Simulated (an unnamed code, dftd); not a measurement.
Reaction: CH2NO (SMILES N[C]=O, doublet) → CH2NO (SMILES [NH]C=O, doublet)
Each species at its own B3LYP-D3(BJ)/def2-TZVP minimum (unnamed code), one conformer.

Property: isomerisation energy (enthalpy at 298 K, B3LYP-D3(BJ) rigid-rotor harmonic-oscillator terms), in kcal/mol. UHF or UKS for unpaired electrons; spin-orbit terms are left out. Correlated methods leave the cores frozen. Rows without X2C or -DK are non-relativistic. CBS(X,Y): correlation extrapolated as X^-3, Hartree-Fock from the larger set. A bracket is a step between two methods taken in the basis named. Functionals run without relativity, which enters their misses. Double hybrids freeze cores in their MP2 part. 'core' is core correlation in cc-pwCVTZ, 'X2C' scalar relativity in cc-pVTZ-DK, both at CCSD(T).

| level | program | isomerisation energy (kcal/mol) | difference against the last row |
|---|---|---|---|
| HF/cc-pVTZ | unnamed code | 11.7 | -9.6 |
| PBE-D4/def2-TZVPD | unnamed code + dftd4 | 22.9 | 1.6 |
| PBE/def2-TZVPD | unnamed code | 22.9 | 1.6 |
| PBE0/def2-TZVPD | unnamed code | 21.6 | 0.3 |
| r2SCANh-D4/def2-TZVPD | unnamed code + dftd4 | 20.4 | -0.9 |
| wB97X-V/def2-TZVPD | unnamed code | 21.2 | -0.1 |
| B2PLYP-D4/def2-TZVPD | unnamed code + dftd4 | 21.8 | 0.5 |
| B2GP-PLYP-D4/def2-TZVPD | unnamed code + dftd4 | 21.8 | 0.5 |
| MP2/cc-pVQZ | unnamed code | 24.7 | 3.4 |
| CCSD/cc-pVTZ | unnamed code | 18.7 | -2.6 |
| CCSD/CBS(cc-pVTZ,cc-pVQZ) | unnamed code | 19.9 | -1.4 |
| CCSDT(Q)/cc-pVDZ | unnamed code | 17.7 | -3.6 |
| CCSD(T)/CBS(cc-pVTZ,cc-pVQZ) + [CCSDT(Q) - CCSD(T)]/cc-pVDZ + core + X2C | unnamed code | 21.3 | 0.0 |
